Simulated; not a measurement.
Rock-salt NaI, formation enthalpy

Reference value: -1.492 eV/atom (measured, 298 K, copied from a table, unchecked, not corrected to a static lattice; as tabulated in NASA TM-4513).

Question: Put these levels in order of the formation enthalpy that they give for rock-salt NaI, smallest first: HSE06, PBE, PBE-D3(BJ).

Answer: HSE06 (-1.412 eV/atom), PBE-D3(BJ) (-1.310 eV/atom), PBE (-1.280 eV/atom)

Differences against the reference: PBE +0.212 eV/atom, PBE-D3(BJ) +0.182 eV/atom, HSE06 +0.080 eV/atom.

The reference has no zero-point or thermal correction, while the calculations are for a static lattice, so the differences are not the levels' errors alone.  Density-functional levels without +SOC have no spin–orbit coupling, which shifts binding energies of heavy elements. HSE06: hybrids on metals are sensitive to the k mesh and can open a false gap. Each level is taken at its own relaxed cell. The program's density-functional and Hartree–Fock values are scalar-relativistic unless marked +SOC, with PAW data made under PBE.

Differences are worked out from the printed values.
